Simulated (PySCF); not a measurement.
**C₅H₇Cl: a tour of settings**

Aim: see how C₅H₇Cl (`ClC[C@@H]1[C@H]2C[C@@H]12`) answers to the choice of functional, basis, grid and SCF options.

The runs use PySCF 2.14.0, with density-fitted response routines of our own; the level of theory stands in each step. All values are computed, except where a source is named. Atoms are numbered from 0 throughout.

### Step 1. The molecule as given

13 atoms, charge 0, multiplicity 1; geometry from: GFN2-xTB.

Bonds of the start (Å): Cl0–C1 1.79, C1–C2 1.50, C2–C3 1.50, C3–C4 1.49, C4–C5 1.50, C5–C2 1.50, C5–C3 1.48, C1–H6 1.09, C1–H7 1.09, C2–H8 1.09, C3–H9 1.07, C4–H10 1.08, C4–H11 1.08, C5–H12 1.07.

### Step 2. TDDFT and polarisability: KT3/def2-SVPD

The job: settings as JSON, then the geometry in Å.

```
{"job": {"kind": "uv", "xc": "KT3", "basis": "def2-SVPD", "nstates": 3, "ntriplets": 0, "tda": false, "grid": 0, "scf": {"max_cycle": 79}}, "charge": 0, "multiplicity": 1}
Cl     2.952591     0.445690     0.548695
C      1.673074    -0.576691    -0.174297
C      0.408521     0.216229    -0.354341
C     -0.533895     0.351789     0.804950
C     -1.744892     0.675678    -0.009660
C     -0.902207    -0.515972    -0.337482
H      1.522052    -1.417002     0.503233
H      2.064781    -0.931009    -1.128171
H      0.519310     1.062898    -1.028383
H     -0.391124     0.207643     1.853336
H     -2.713983     0.497472     0.437779
H     -1.720849     1.533975    -0.671561
H     -1.137767    -1.550213    -0.461826
```

With the program's defaults for keys left out, this is: TDDFT KT3/def2-SVPD, vertical, gas phase, core orbitals frozen in the response.

Started as:

```bash
> OMP_NUM_THREADS=1 python probes_run.py task.json out
```

The driver reads the jobs from task.json and runs them one after another.

Output:

```text
final grid: 11400 points
cycle   1  E = -660.7773263481  dE =  7.095e-01  |g| = 3.921e-01  |ddm| = 6.669e+00
cycle   2  E = -660.7322442164  dE =  4.508e-02  |g| = 5.759e-01  |ddm| = 2.005e+00
cycle   3  E = -660.8247319670  dE = -9.249e-02  |g| = 6.036e-02  |ddm| = 1.135e+00
cycle   4  E = -660.8256188177  dE = -8.869e-04  |g| = 1.983e-02  |ddm| = 1.829e-01
cycle   5  E = -660.8257153092  dE = -9.649e-05  |g| = 6.873e-03  |ddm| = 5.487e-02
cycle   6  E = -660.8257258674  dE = -1.056e-05  |g| = 2.578e-03  |ddm| = 1.890e-02
cycle   7  E = -660.8257276187  dE = -1.751e-06  |g| = 6.089e-04  |ddm| = 6.518e-03
cycle   8  E = -660.8257277113  dE = -9.264e-08  |g| = 1.697e-04  |ddm| = 1.646e-03
cycle   9  E = -660.8257277184  dE = -7.075e-09  |g| = 4.071e-05  |ddm| = 3.620e-04
cycle  10  E = -660.8257277188  dE = -4.281e-10  |g| = 6.421e-06  |ddm| = 1.075e-04
converged SCF energy = -660.8257277188

Static polarisability (au): isotropic 70.635, principal 59.928 63.992 87.984

Singlet excitations
state   eV       nm        f      main configurations
  1   5.8293    212.7   0.00084   H->L 0.99
  2   6.4696    191.6   0.00463   H->L+1 0.98
  3   6.6648    186.0   0.00155   H->L+2 0.94
```

It took 14 s on 1 thread of Arm Neoverse V1, shared host; peak memory 0.53 GiB.

The run ended normally, but its values are not to be used for the molecule: grid level 0 is too coarse.

### Step 3. J couplings: PBE0/6-311+G(2d,p)

The job, as its differences from that of step 2:

```diff
@@ -1,2 +1,2 @@
-{"job": {"kind": "uv", "xc": "KT3", "basis": "def2-SVPD", "nstates": 3, "ntriplets": 0, "tda": false, "grid": 0, "scf": {"max_cycle": 79}}, "charge": 0, "multiplicity": 1}
+{"job": {"kind": "j", "xc": "PBE0", "basis": "6-311+G(2d,p)"}, "charge": 0, "multiplicity": 1}
 Cl     2.952591     0.445690     0.548695
```

With the program's defaults for keys left out, this is: PBE0/6-311+G(2d,p) indirect spin-spin coupling, non-relativistic, gas phase.

Output:

```text
coarse grid: 11400 points
cycle   1  E = -654.5147755661  dE =  9.570e-01  |g| = 3.146e-01  |ddm| = 3.848e+00
cycle   2  E = -654.5129167947  dE =  1.859e-03  |g| = 3.416e-01  |ddm| = 2.626e+00
cycle   3  E = -654.5417458129  dE = -2.883e-02  |g| = 4.549e-02  |ddm| = 1.410e+00
cycle   4  E = -654.5420867790  dE = -3.410e-04  |g| = 2.488e-02  |ddm| = 9.914e-02
cycle   5  E = -654.5422311436  dE = -1.444e-04  |g| = 5.385e-03  |ddm| = 4.358e-02
cycle   6  E = -654.5422377417  dE = -6.598e-06  |g| = 1.797e-03  |ddm| = 1.639e-02
final grid: 105392 points
cycle   7  E = -654.5442641700  dE = -5.368e-05  |g| = 8.385e-03  |ddm| = 1.116e-01
cycle   8  E = -654.5442536877  dE =  1.048e-05  |g| = 1.058e-02  |ddm| = 4.982e-02
cycle   9  E = -654.5442824259  dE = -2.874e-05  |g| = 8.832e-04  |ddm| = 2.662e-02
cycle  10  E = -654.5442825963  dE = -1.704e-07  |g| = 2.703e-04  |ddm| = 2.441e-03
cycle  11  E = -654.5442826125  dE = -1.616e-08  |g| = 8.166e-05  |ddm| = 7.244e-04
cycle  12  E = -654.5442826140  dE = -1.535e-09  |g| = 1.558e-05  |ddm| = 1.656e-04
cycle  13  E = -654.5442826140  dE = -5.173e-11  |g| = 5.019e-06  |ddm| = 4.788e-05
converged SCF energy = -654.5442826140

Indirect spin-spin couplings (Hz)
  i      j    bonds     total        FC       PSO       DSO        SD
  1 C    2 C    1     41.069    41.938    -1.149     0.279         -
  1 C    3 C    2     -1.597    -1.523    -0.098     0.024         -
  1 C    4 C    3      9.528     9.525     0.082    -0.079         -
  1 C    5 C    2      1.581     1.643    -0.087     0.025         -
  1 C    6 H    1    134.070   133.038     0.006     1.026         -
  1 C    7 H    1    138.400   137.343     0.077     0.980         -
  1 C    8 H    2      1.267     1.406    -0.088    -0.051         -
  1 C    9 H    3      1.929     1.946    -0.023     0.007         -
  1 C   10 H    4      3.460     3.483     0.314    -0.337         -
  1 C   11 H    4     -0.306    -0.305     0.246    -0.246         -
  1 C   12 H    3      0.953     0.880     0.050     0.023         -
  2 C    3 C    1     20.682    21.715    -1.288     0.255         -
  2 C    4 C    2      1.747     1.912    -0.176     0.012         -
  2 C    5 C    1     18.041    19.032    -1.242     0.250         -
  2 C    6 H    2     -4.757    -4.768     0.005     0.005         -
  2 C    7 H    2     -2.689    -2.618    -0.084     0.013         -
  2 C    8 H    1    156.380   155.016     0.144     1.220         -
  2 C    9 H    2      2.615     2.689     0.286    -0.359         -
  2 C   10 H    3     16.378    16.456     0.495    -0.572         -
  2 C   11 H    3      8.512     8.435    -0.019     0.096         -
  2 C   12 H    2      2.646     2.707     0.318    -0.378         -
  3 C    4 C    1     19.086    20.103    -1.224     0.206         -
  3 C    5 C    1    -12.787   -12.004    -0.993     0.211         -
  3 C    6 H    3      2.745     2.655    -0.081     0.170         -
  3 C    7 H    3      8.132     8.228     0.307    -0.403         -
  3 C    8 H    2     -0.277    -0.479     0.411    -0.209         -
  3 C    9 H    1    195.293   194.326    -0.100     1.068         -
  3 C   10 H    2     -2.426    -2.329     0.172    -0.269         -
  3 C   11 H    2     -1.631    -1.800     0.467    -0.298         -
  3 C   12 H    2     -3.709    -3.688     0.511    -0.532         -
  4 C    5 C    1     18.732    19.719    -1.191     0.204         -
  4 C    6 H    4     -0.437    -0.392     0.263    -0.308         -
  4 C    8 H    3      6.864     6.800     0.009     0.056         -
  4 C    9 H    2      2.725     2.850     0.360    -0.484         -
  4 C   10 H    1    138.453   136.907     0.731     0.815         -
  4 C   11 H    1    153.215   151.854     0.484     0.877         -
  4 C   12 H    2      2.657     2.767     0.384    -0.495         -
  5 C    6 H    3      1.868     1.782    -0.084     0.171         -
  5 C    7 H    3      0.747     0.725     0.096    -0.074         -
  5 C    8 H    2     -0.657    -0.861     0.428    -0.225         -
  5 C    9 H    2     -3.857    -3.831     0.502    -0.528         -
  5 C   10 H    2     -2.453    -2.358     0.180    -0.275         -
  5 C   11 H    2     -1.723    -1.883     0.464    -0.304         -
  5 C   12 H    1    192.904   191.896    -0.029     1.038         -
  6 H    7 H    2    -11.063   -11.127     2.051    -1.987         -
  6 H    8 H    3      9.052     9.418     2.266    -2.631         -
  6 H   10 H    5     -0.325    -0.239     0.917    -1.004         -
  6 H   11 H    5     -0.208    -0.048     1.215    -1.375         -
  6 H   12 H    4      0.186    -0.024    -0.630     0.840         -
  7 H    8 H    3      2.635     2.535     0.230    -0.129         -
  7 H    9 H    4     -0.748    -0.496     1.396    -1.647         -
  7 H   10 H    5     -0.211    -0.077     1.196    -1.330         -
  7 H   11 H    5     -0.202    -0.127     0.783    -0.858         -
  8 H    9 H    3     -1.092    -0.844     2.124    -2.373         -
  8 H   10 H    4     -0.405    -0.146     1.666    -1.925         -
  8 H   11 H    4      0.998     0.654    -1.481     1.825         -
  8 H   12 H    3     -1.117    -0.859     2.153    -2.411         -
  9 H   10 H    3      2.110     2.269     0.795    -0.954         -
  9 H   11 H    3     -0.861    -0.558     2.213    -2.516         -
  9 H   12 H    3      7.258     7.524     1.360    -1.626         -
 10 H   11 H    2     -2.349    -2.150     2.705    -2.904         -
 10 H   12 H    3      2.079     2.251     0.816    -0.988         -
 11 H   12 H    3     -0.887    -0.572     2.231    -2.546         -
```

Run time: 26 s. Hardware: 1 thread of Arm Neoverse V1, shared host; peak memory 0.93 GiB.

The basis is not made for couplings: without tight functions at the nuclei these values are rough.

A choice of the couplings up to four bonds, sorted by the number of bonds, with means over like pairs; isotopes 13C, 1H:

```
   pair  bonds  J (Hz)  Fermi contact (Hz)  dihedral (°)
  C3–H9      1   194.1               193.1             –
  C2–H8      1   156.4               155.0             –
 C4–H11      1   153.2               151.9             –
 C4–H10      1   138.5               136.9             –
  C1–H6      1   136.2               135.2             –
  C1–C2      1    41.1                41.9             –
  C2–C3      1    19.4                20.4             –
  C3–C4      1    18.9                19.9             –
  C3–C5      1   -12.8               -12.0             –
  H6–H7      2   -11.1               -11.1             –
 C3–H12      2    -3.8                -3.8             –
  C2–H6      2    -3.7                -3.7             –
  C4–H9      2     2.7                 2.8             –
  C2–H9      2     2.6                 2.7             –
 C3–H10      2    -2.4                -2.3             –
H10–H11      2    -2.3                -2.1             –
  C2–C4      2     1.7                 1.9             –
 C3–H11      2    -1.7                -1.8             –
 C2–H10      3    16.4                16.5             –
  C1–C4      3     9.5                 9.5             –
 C2–H11      3     8.5                 8.4             –
 H9–H12      3     7.3                 7.5             0
  C4–H8      3     6.9                 6.8             –
  H6–H8      3     5.8                 6.0             –
  C3–H7      3     5.0                 5.0             –
 H9–H10      3     2.1                 2.3           -19
  C3–H6      3     1.7                 1.7             –
 C1–H10      4     3.5                 3.5             –
```

Where two rows join the same classes of atoms, they are different kinds of pair (such as cis and trans), each a mean over its own pairs alone.

Means hide unlike values in this fixed geometry: H6–H8 from 2.6 to 9.1 Hz; C3–H7 from 1.9 to 8.1 Hz. They hold only if the pairs exchange fast.

The spin-dipole term was not solved, so all couplings lack that part.

The response was solved for the nuclei of C, H alone, so couplings that need other nuclei can be missing.

Quadrupole couplings from the field gradients of the same density:

```
atom  isotope  eQq/h (MHz)     η
 Cl0     35Cl        -68.1  0.02
```

(Continued in part 2 of 2.)
